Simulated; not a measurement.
Geometry (Å), basis def2-TZVP:
```xyz
3

C     -0.06205    -0.36420     0.23023
N      0.96191     0.18562    -0.12521
H     -0.97331     0.18908    -0.15405
```

Output of a run of the program:

```
WARN dft: RAYON_NUM_THREADS=1 ignored (pool sized by the plan → 1); use --threads N
Functional definition: B3LYP
integrals: 0.01 GiB planned
379 factors; their error is unknown
mean field: 0.14 GiB planned
mean field evaluation 1: about -2536.2367 eV, gradient 2.2e1 eV
mean field evaluation 2: about -2534.3196 eV, gradient 3.0e1 eV
mean field evaluation 4: about -2538.4067 eV, gradient 1.1e0 eV
mean field evaluation 8: about -2538.4223 eV, gradient 1.1e-1 eV
mean field evaluation 16: about -2538.4231 eV, gradient 2.4e-4 eV
mean field -2538.42311230 eV, -93.2853287721 hartree, gradient 3.3e-5 eV, S^2 2.003990; 1 other end points of the search recorded, 0 dependent functions left out
the calculation of the forces begins
reference -2538.42328525 eV, -93.2853351278 hartree; 8, 6 occupied and 60, 62 virtual orbitals, 379 factors
relax step   1: F+E_penalty+E_count = -2538.46311512 eV  Δ(F+E_penalty+E_count) = +0.000e0 eV  max|allowed force component| = 4.184e0 eV/Å  Δτ_max = 0.0000 Å  (51 SCF iters, accepted)
these checks for a lower state are left out or cut short: starts, cluster_reference, orbital_swaps, neighbouring_geometries, increment
integrals: 0.01 GiB planned
379 factors; their error is unknown
mean field: 0.14 GiB planned
mean field evaluation 32: about -2538.5881 eV, gradient 2.9e-3 eV
mean field -2538.58812822 eV, -93.2913929953 hartree, gradient 1.1e-5 eV, S^2 2.003774; 0 other end points of the search recorded, 0 dependent functions left out
the calculation of the forces begins
reference -2538.58830158 eV, -93.2913993660 hartree; 8, 6 occupied and 60, 62 virtual orbitals, 379 factors
relax step   2: F+E_penalty+E_count = -2538.62804286 eV  Δ(F+E_penalty+E_count) = -1.649e-1 eV  max|allowed force component| = 1.105e0 eV/Å  Δτ_max = 0.0486 Å  (45 SCF iters, accepted)
these checks for a lower state are left out or cut short: starts, cluster_reference, orbital_swaps, neighbouring_geometries, increment
integrals: 0.01 GiB planned
379 factors; their error is unknown
mean field: 0.14 GiB planned
mean field -2538.61928088 eV, -93.2925378342 hartree, gradient 1.3e-5 eV, S^2 2.003617; 0 other end points of the search recorded, 0 dependent functions left out
the calculation of the forces begins
reference -2538.61945474 eV, -93.2925442236 hartree; 8, 6 occupied and 60, 62 virtual orbitals, 379 factors
relax step   3: F+E_penalty+E_count = -2538.65911546 eV  Δ(F+E_penalty+E_count) = -3.107e-2 eV  max|allowed force component| = 2.108e-1 eV/Å  Δτ_max = 0.0352 Å  (59 SCF iters, accepted)
these checks for a lower state are left out or cut short: starts, cluster_reference, orbital_swaps, neighbouring_geometries, increment
integrals: 0.01 GiB planned
379 factors; their error is unknown
mean field: 0.14 GiB planned
mean field -2538.62043411 eV, -93.2925802147 hartree, gradient 2.3e-5 eV, S^2 2.003585; 0 other end points of the search recorded, 0 dependent functions left out
the calculation of the forces begins
reference -2538.62060803 eV, -93.2925866063 hartree; 8, 6 occupied and 60, 62 virtual orbitals, 379 factors
relax step   4: F+E_penalty+E_count = -2538.66026169 eV  Δ(F+E_penalty+E_count) = -1.146e-3 eV  max|allowed force component| = 7.052e-2 eV/Å  Δτ_max = 0.0066 Å  (42 SCF iters, accepted)
these checks for a lower state are left out or cut short: starts, cluster_reference, orbital_swaps, neighbouring_geometries, increment
integrals: 0.01 GiB planned
379 factors; their error is unknown
mean field: 0.14 GiB planned
mean field evaluation 64: about -2538.6205 eV, gradient 1.7e-5 eV
mean field -2538.62049952 eV, -93.2925826185 hartree, gradient 1.7e-5 eV, S^2 2.003583; 0 other end points of the search recorded, 0 dependent functions left out
the calculation of the forces begins
reference -2538.62067354 eV, -93.2925890138 hartree; 8, 6 occupied and 60, 62 virtual orbitals, 379 factors
relax step   5: F+E_penalty+E_count = -2538.66032467 eV  Δ(F+E_penalty+E_count) = -6.297e-5 eV  max|allowed force component| = 5.260e-3 eV/Å  Δτ_max = 0.0015 Å  (44 SCF iters, accepted)
these checks for a lower state are left out or cut short: starts, cluster_reference, orbital_swaps, neighbouring_geometries, increment
integrals: 0.01 GiB planned
379 factors; their error is unknown
mean field: 0.14 GiB planned
mean field -2538.62049984 eV, -93.2925826305 hartree, gradient 1.7e-5 eV, S^2 2.003583; 0 other end points of the search recorded, 0 dependent functions left out
the calculation of the forces begins
reference -2538.62067386 eV, -93.2925890254 hartree; 8, 6 occupied and 60, 62 virtual orbitals, 379 factors
relax step   6: F+E_penalty+E_count = -2538.66032541 eV  Δ(F+E_penalty+E_count) = -7.465e-7 eV  max|allowed force component| = 2.197e-4 eV/Å  Δτ_max = 0.0002 Å  (44 SCF iters, accepted)
integrals: 0.01 GiB planned
379 factors; their error is unknown
mean field: 0.14 GiB planned
mean field evaluation 96: about -2538.6205 eV, gradient 4.0e-4 eV
mean field -2538.62049984 eV, -93.2925826305 hartree, gradient 1.7e-5 eV, S^2 2.003583; 2 other end points of the search recorded, 0 dependent functions left out
the calculation of the forces begins
reference -2538.62067386 eV, -93.2925890254 hartree; 8, 6 occupied and 60, 62 virtual orbitals, 379 factors
Total energy: -2538.66049943 eV, -93.2940525880 hartree
Atom 0 at    -0.089018    -0.321424     0.201116 Å, force     0.000107    -0.000203     0.000138 eV/Å
Atom 1 at     1.047159     0.172873    -0.115481 Å, force     0.000113     0.000067    -0.000044 eV/Å
Atom 2 at    -1.031588     0.159054    -0.134665 Å, force    -0.000220     0.000135    -0.000094 eV/Å
Dipole moment:    -0.346618    -0.074532     0.045336 e Å
```

Problem. Write an input that produces this run.

Solution. Several could match; the one computed here: 
Input:
```yaml
crystal:
  periodic: [false, false, false]
  atoms:
    - {symbol: C, position_ang: [-0.06205222, -0.36419696, 0.23022790]}
    - {symbol: N, position_ang: [0.96191012, 0.18561640, -0.12521105]}
    - {symbol: H, position_ang: [-0.97330601, 0.18908403, -0.15404571]}
basis:
  gaussian:
    orbitals: def2-TZVP
hamiltonian:
  xc: b3lyp
  dispersion: d3bj
magnetization: {spin_polarized: true, initial_magnetization: 2}
relax: {f_tol: 0.002, max_steps: 150}
```
